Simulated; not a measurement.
Consider the substitution at a C–F bond: `NC(O)(O)F` + NH₃ → `NC(N)(O)O` + H–F.

Computed with an electronic-structure code on PBE0-D4/def2-TZVP structures; ΔE is electronic, products minus reactants. CCSD(T)/CBS is the MP2 limit (def2-TZVPP, def2-QZVPP) plus CCSD(T) − MP2 in def2-TZVPP, frozen cores. This one scheme is used for every species. DFT in def2-TZVPP. HSE06 is defined as in plane-wave codes. Each species was taken in one conformer, which may not be the lowest.

`NC(O)(O)F`:

Cartesian coordinates in Å:
```
N 0.582 -1.007 -0.320
C 0.030 0.250 0.028
O -0.345 0.326 1.342
O -1.056 0.564 -0.750
F 1.025 1.184 -0.200
H -0.060 -1.743 -0.056
H 1.462 -1.146 0.161
H -0.844 1.142 1.463
H -0.795 0.430 -1.668
```

NH₃:

Cartesian coordinates in Å:
```
N 0.147 -0.215 -0.108
H 0.651 0.660 -0.184
H -0.739 -0.089 -0.582
H -0.059 -0.355 0.874
```

`NC(N)(O)O`:

Cartesian coordinates in Å:
```
N 1.151 -0.540 0.269
C -0.005 0.187 -0.192
N -1.130 -0.281 0.575
O -0.102 0.009 -1.575
O 0.063 1.576 -0.055
H 1.981 -0.106 -0.115
H 1.206 -0.501 1.279
H -1.981 0.070 0.152
H -1.162 -1.293 0.566
H 0.189 -0.891 -1.749
H -0.210 1.769 0.846
```

H–F:

Cartesian coordinates in Å:
```
F 0.150 -0.392 0.187
H -0.150 0.392 -0.187
```

```
        level  ΔE (kJ/mol)
    revPBE-D4         18.7
     HSE06-D4         23.7
 HF/CBS(def2)         40.0
MP2/CBS(def2)          7.7
```

Task: What does CCSD(T)/CBS give? (Best estimate.)

Result: The calculation gave: +14.2 kJ/mol. The listed levels differ from it by 4.5, 9.5, 25.8, -6.5 kJ/mol.

Largest T1 diagnostic among the species: 0.011.

Leaving LDA and LC-ωPBE aside and taking each functional with its dispersion term where it has one, the values, not all of them listed here, spread over 16.0 kJ/mol, from revPBE-D4 to B97M-V. LDA lies −5.9 kJ/mol from PBE without D4. At CCSD(T), def2-SVP lies +13.4 kJ/mol from the extrapolated value and def2-TZVPP +3.7 kJ/mol.

CCSD(T)/CBS has its own doubt, a few kJ/mol and more with outer-core shells, so smaller differences from it don't rank the levels.

Wall times of runs on species here (2 to 11 atoms): revPBE-D4/def2-TZVPP single point (4 runs), 0.15 to 1.9 s each on 2 to 4 threads; PBE-D4/def2-TZVPP single point (4 runs), 0.2 to 2.4 s each on 2 to 4 threads; CCSD(T)/def2-SVP single point (4 runs), 0.15 to 4.9 s each on 2 to 4 threads; CCSD(T)/def2-QZVPP single point (2 runs), 0.75 to 10 s each on 2 threads; MP2/def2-QZVPP single point (2 runs), 19 to 20 s each on 2 to 4 threads; CCSD(T)/def2-TZVPP single point (4 runs), 0.25 s to 2.4 min each on 2 to 4 threads. They ran on various AMD EPYC and Arm Neoverse processors (where recorded). Some hosts were shared with other jobs. The program was a development build.
